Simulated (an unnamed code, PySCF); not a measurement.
System: C2HClF (charge 0, doublet). SMILES: [C](F)=CCl
Coordinates optimised at B3LYP-D3(BJ)/def2-TZVP (unnamed code):
```
C
C 1 1.3102
F 2 1.3002 1 132.13
H 1 1.0773 2 121.70 3 -180.00
Cl 1 1.7458 4 115.71 2 -180.00
```
Charge 0, spin multiplicity 2.

Wanted: enthalpy of formation at 298 K, in kcal/mol. Terms: open shells spin-unrestricted; no dispersion term unless named; no spin-orbit coupling; non-relativistic. First-principles rows: single points at B3LYP-D3(BJ) geometries (unnamed code), with unscaled harmonic terms from B3LYP/6-31G* at its own minima, enthalpies of formation by atomisation with measured atoms.

```json
[
 {"species": "F[C]=CCl", "coefficient": "+1", "E at BP86/def2-SVP (PySCF), Eh": "-636.49725", "E at wB97X-V/def2-TZVPD (unnamed code), Eh": "-636.69418", "H(298 K) - E, kcal/mol": "17.64"},
 {"species": "C atom", "coefficient": "-2", "E at BP86/def2-SVP (PySCF), Eh": "-37.80175", "E at wB97X-V/def2-TZVPD (unnamed code), Eh": "-37.84665", "H(298 K) - E, kcal/mol": "-"},
 {"species": "Cl atom", "coefficient": "-1", "E at BP86/def2-SVP (PySCF), Eh": "-460.03080", "E at wB97X-V/def2-TZVPD (unnamed code), Eh": "-460.08005", "H(298 K) - E, kcal/mol": "-"},
 {"species": "F atom", "coefficient": "-1", "E at BP86/def2-SVP (PySCF), Eh": "-99.63266", "E at wB97X-V/def2-TZVPD (unnamed code), Eh": "-99.73522", "H(298 K) - E, kcal/mol": "-"},
 {"species": "H atom", "coefficient": "-1", "E at BP86/def2-SVP (PySCF), Eh": "-0.49913", "E at wB97X-V/def2-TZVPD (unnamed code), Eh": "-0.50049", "H(298 K) - E, kcal/mol": "-"}
]
```

The atoms take no thermal term, since their enthalpies of formation at 0 K are used: the result is the sum of coefficient times E, plus the molecule's thermal term, plus number times (enthalpy of formation minus H(298) - H(0)) over the atoms. Measured values of the atoms (G2/97 table in ASE), kcal/mol:

```
atom  number  enthalpy of formation of the gas at 0 K  H(298) - H(0) of the element's standard state
----  ------  ---------------------------------------  ---------------------------------------------
C          2                                   169.98                                           0.25
Cl         1                                    28.59                                           1.10
F          1                                    18.47                                           1.05
H          1                                    51.63                                           1.01
```

 1 Eh = 627.5095 kcal/mol.

Task: Work the quantity out at each level.

Result: 
- BP86/def2-SVP: the sum of coefficient times E is -0.73116 Eh, or -458.81 kcal/mol; the thermal terms add 17.64; the atoms' measured terms add 434.99. Result: -6.2 kcal/mol.
- wB97X-V/def2-TZVPD: the sum of coefficient times E is -0.68512 Eh, or -429.92 kcal/mol; the thermal terms add 17.64; the atoms' measured terms add 434.99. Result: 22.7 kcal/mol.
